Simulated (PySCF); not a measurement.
Structure problem from calculated spectra and properties.

Formula: C4H6O.

| Item | Value |
| --- | --- |
| Dipole | 1.77 D [PBE0/def2-SVPD] |
| Triplet | lowest triplet excitation (Tamm–Dancoff): 4.28 eV [TDA PBE0/def2-SVPD] |
| 1H NMR | chemical shifts (computed TMS as zero) by class: 5.82 (1 H), 5.78 (1 H), 5.56 (1 H), 2.98 (1 H), 2.72 (1 H), 2.33 (1 H) ppm [GIAO PBE0/pcSseg-1] |
| Polarisability | 52.0 au [PBE0/def2-SVPD] |
| 13C NMR | chemical shifts (computed TMS as zero) by class: 148.9 (1 C), 124.1 (1 C), 52.6 (1 C), 46.2 (1 C) ppm [GIAO PBE0/pcSseg-1] |
| Rotational structure | rotational constants A, B, C: 17.976, 3.162, 3.076 GHz [GFN2-xTB] |

Gas-phase values; electronic properties from PySCF, density fitting. Levels stand in brackets. One conformer (not necessarily the lowest) at the GFN2-xTB geometry, without solvent, vibrations or thermal averaging. NMR classes are plain means over equivalent atoms (diastereotopic ones count apart unless rotation or inversion swaps them), as if these changed places fast.

Problem. Give a SMILES that accounts for the data.

Solution. Numbering: `[CH2:1]=[CH:2][C@@H:3]1[CH2:4][O:5]1`. Its formula, C4H6O, gives 2 degrees of unsaturation: 1 ring and 1 π bond in the structure found. 4 carbons fall into 4 classes; from least to most shielded: alkene CH carbon [C2] (148.9 ppm), terminal =CH2 carbon [C1] (124.1 ppm), ring sp3 carbon bound to oxygen [C3] (52.6 ppm), ring sp3 carbon bound to oxygen [C4] (46.2 ppm). Hydrogen classes from least to most shielded: 1 H on a terminal =CH2 carbon, C1 (5.82 ppm), 1 H on an alkene CH carbon, C2 (5.78 ppm), 1 H on a terminal =CH2 carbon, C1 (5.56 ppm), 1 H on an sp3 carbon bound to oxygen, C3 (2.98 ppm), 1 H on an sp3 carbon bound to oxygen, C4 (2.72 ppm), 1 H on an sp3 carbon bound to oxygen, C4 (2.33 ppm). The optimised geometry has point group C1 and is an asymmetric top. Structure: butadiene monoxide, `C=C[C@@H]1CO1`. Computed isomers that give other values at the same levels: `C=COC=C` (rotational constant A: 35.569 GHz; this holds for the one conformer computed); `C=CC(C)=O` (rotational constant A: 9.088 GHz; this holds for the one conformer computed); `C#COCC` (13C chemical shifts (computed TMS as zero) by class: 94.1 (1 C), 72.8 (1 C), 32.4 (1 C), 15.8 (1 C) ppm). The assignments are read from this structure; whether some other isomer fits the data as well wasn't checked. The mirror image fits equally.

The values belong to the conformer `[CH2:1]=[CH:2][C@@H:3]1[CH2:4][O:5]1`: C1–C2–C3–C4 -142°.

Cost: 5 timed runs behind this (inputs of 11 atoms) took 9.9 to 34 s of wall time each (median 12 s), on one thread (processor not recorded). Of these: PBE0/pcSseg-1 NMR shielding (2 runs), 11 to 25 s each; TDDFT PBE0/def2-SVPD, 34 s. This isn't a like-for-like benchmark.
